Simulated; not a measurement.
# Molecular dynamics of C₄H₁₀S

Input file:

```yaml
crystal:
  periodic: [false, false, false]
  atoms:
    - { symbol: C, position_ang: [-0.398986, 1.572737, 1.190191] }
    - { symbol: C, position_ang: [0.511707, 0.558983, 0.462243] }
    - { symbol: C, position_ang: [-0.23417, -0.608608, -0.247062] }
    - { symbol: C, position_ang: [0.807999, -1.60193, -0.786386] }
    - { symbol: S, position_ang: [-1.210074, -0.125166, -1.829702] }
    - { symbol: H, position_ang: [0.218206, 2.439516, 1.539126] }
    - { symbol: H, position_ang: [-1.212055, 1.982996, 0.514202] }
    - { symbol: H, position_ang: [-0.842671, 1.132625, 2.062444] }
    - { symbol: H, position_ang: [1.188713, 0.104039, 1.214564] }
    - { symbol: H, position_ang: [1.125018, 1.109093, -0.285568] }
    - { symbol: H, position_ang: [-0.906989, -1.208019, 0.410351] }
    - { symbol: H, position_ang: [0.183788, -2.421275, -1.252183] }
    - { symbol: H, position_ang: [1.346833, -1.188969, -1.630266] }
    - { symbol: H, position_ang: [1.487384, -2.039184, -0.013599] }
    - { symbol: H, position_ang: [-2.189925, 0.430662, -1.052724] }
basis:
  gaussian: { orbitals: STO-3G }
hamiltonian:
  xc: pbe
  dispersion: d4
md:
  timestep: 0.25
  n_steps: 400
  ensemble: nvt_langevin
  temperature: 500.0
  initial_velocities: maxwell_boltzmann
  seed: 77363
  friction: 0.05
  masses: [{ species: H, mass: 10.0 }]
scf:
  lower_state_search: "off"
```

Command:

```bash
$ dft run input.yaml --threads 1 --pin off --max-ram 2048MiB --backend cpu --events-out ev --progress --plain --runs-dir out
```

It goes on from the last frame of an earlier run, with new velocities.

Output, in part (step lines, the closing report, with atoms numbered from 0):

```
md step     0: t =     0.00 fs  T =   466.7 K  F+E_penalty+E_count = -14964.39821363 eV  E_kin = 0.904820 eV  (13 SCF iters)
md step     1: t =     0.25 fs  T =   402.0 K  F+E_penalty+E_count = -14964.38958511 eV  E_kin = 0.779531 eV  (13 SCF iters)
md step     2: t =     0.50 fs  T =   397.2 K  F+E_penalty+E_count = -14964.37869400 eV  E_kin = 0.770207 eV  (13 SCF iters)
md step     3: t =     0.75 fs  T =   387.5 K  F+E_penalty+E_count = -14964.36606865 eV  E_kin = 0.751246 eV  (13 SCF iters)
md step     4: t =     1.00 fs  T =   401.1 K  F+E_penalty+E_count = -14964.35182694 eV  E_kin = 0.777679 eV  (12 SCF iters)
md step     5: t =     1.25 fs  T =   426.3 K  F+E_penalty+E_count = -14964.33446791 eV  E_kin = 0.826580 eV  (13 SCF iters)
md step     6: t =     1.50 fs  T =   450.8 K  F+E_penalty+E_count = -14964.31487455 eV  E_kin = 0.874144 eV  (13 SCF iters)
md step     7: t =     1.75 fs  T =   473.4 K  F+E_penalty+E_count = -14964.29439300 eV  E_kin = 0.917808 eV  (13 SCF iters)
[... lines left out ...]
md step   397: t =    99.25 fs  T =   387.7 K  F+E_penalty+E_count = -14963.69372370 eV  E_kin = 0.751792 eV  (12 SCF iters)
md step   398: t =    99.50 fs  T =   422.0 K  F+E_penalty+E_count = -14963.69060416 eV  E_kin = 0.818275 eV  (12 SCF iters)
md step   399: t =    99.75 fs  T =   413.3 K  F+E_penalty+E_count = -14963.68760802 eV  E_kin = 0.801399 eV  (12 SCF iters)
md step   400: t =   100.00 fs  T =   456.0 K  F+E_penalty+E_count = -14963.68291072 eV  E_kin = 0.884203 eV  (12 SCF iters)
Total energy: -14963.68293648 eV, -549.9052051670 hartree
Atom 0 at    -0.530058     1.695079     0.986855 Å, force     1.880921    -0.783451     4.241573 eV/Å
Atom 1 at     0.341806     0.604832     0.378112 Å, force    -0.491560     0.896234    -2.558580 eV/Å
Atom 2 at    -0.406769    -0.646552    -0.155422 Å, force    -0.265603    -0.776388     0.787007 eV/Å
Atom 3 at     0.672875    -1.705492    -0.605373 Å, force     0.764907    -1.307173    -1.645132 eV/Å
Atom 4 at    -1.334229    -0.186890    -1.751058 Å, force     0.889101    -1.140770     1.151392 eV/Å
Atom 5 at     0.108260     2.537652     1.342942 Å, force    -0.253891     0.147685    -0.912176 eV/Å
Atom 6 at    -1.354890     2.000822     0.405827 Å, force    -1.574073     0.738034    -1.218576 eV/Å
Atom 7 at    -0.849298     1.286369     1.982857 Å, force    -0.756455     0.189669    -0.642723 eV/Å
Atom 8 at     1.116121     0.294974     1.053333 Å, force     1.069734    -0.224972     0.954930 eV/Å
Atom 9 at     0.773815     1.062336    -0.533199 Å, force     0.763691    -0.097165     0.111352 eV/Å
Atom 10 at    -1.077577    -1.002106     0.739861 Å, force     0.718523     0.058022    -1.889775 eV/Å
Atom 11 at     0.086706    -2.670158    -0.990494 Å, force     1.605252     2.064988     0.505886 eV/Å
Atom 12 at     1.276358    -1.164550    -1.484973 Å, force    -1.368737    -1.651343     1.671024 eV/Å
Atom 13 at     1.490797    -2.070077     0.145171 Å, force    -1.738855     0.901182    -0.752068 eV/Å
Atom 14 at    -2.116504     0.534287    -0.955812 Å, force    -1.242954     0.985446     0.195867 eV/Å
Dipole moment:     0.003018     0.056402     0.183234 e Å
```

The steps, from the saved trajectory:

| time (fs) | T (K) | potential energy less start (eV) |
| --- | --- | --- |
| 0.0 | 467 | 0.000 |
| 3.2 | 353 | 0.240 |
| 6.5 | 327 | 0.295 |
| 9.8 | 443 | 0.186 |
| 13.0 | 322 | 0.136 |
| 16.2 | 365 | 0.270 |
| 19.5 | 387 | 0.265 |
| 22.8 | 453 | 0.065 |
| 26.0 | 463 | 0.025 |
| 29.2 | 356 | 0.225 |
| 32.5 | 345 | 0.204 |
| 35.8 | 434 | 0.200 |
| 39.0 | 334 | 0.389 |
| 42.2 | 303 | 0.379 |
| 45.5 | 374 | 0.257 |
| 48.8 | 411 | 0.252 |
| 52.0 | 410 | 0.388 |
| 55.2 | 323 | 0.419 |
| 58.5 | 558 | 0.319 |
| 61.8 | 573 | 0.440 |
| 65.0 | 349 | 0.699 |
| 68.2 | 497 | 0.431 |
| 71.5 | 558 | 0.144 |
| 74.8 | 542 | 0.272 |
| 78.0 | 529 | 0.321 |
| 81.2 | 598 | 0.370 |
| 84.5 | 534 | 0.428 |
| 87.8 | 679 | 0.289 |
| 91.0 | 503 | 0.370 |
| 94.2 | 565 | 0.542 |
| 97.5 | 434 | 0.642 |

All steps were run. A run of 0.1 ps of so small a system gives no equilibrium averages. Limits of this set-up: minimal basis.

The same pairs are bonded in the first frame and the last. Pairs count as bonded within 1.25 times the sum of covalent radii (0.12 Å more for H–H).

Last frame:

```xyz
15
Properties=species:S:1:pos:R:3
C -0.530 1.695 0.987
C 0.342 0.605 0.378
C -0.407 -0.647 -0.155
C 0.673 -1.706 -0.605
S -1.334 -0.187 -1.751
H 0.108 2.538 1.343
H -1.355 2.001 0.406
H -0.849 1.286 1.983
H 1.116 0.295 1.053
H 0.774 1.062 -0.533
H -1.078 -1.002 0.740
H 0.087 -2.670 -0.991
H 1.276 -1.165 -1.485
H 1.491 -2.070 0.145
H -2.116 0.534 -0.956
```

The run took 12 min on 1 thread of Arm Neoverse V2, with other jobs on the host, peak memory 0.086 GiB.
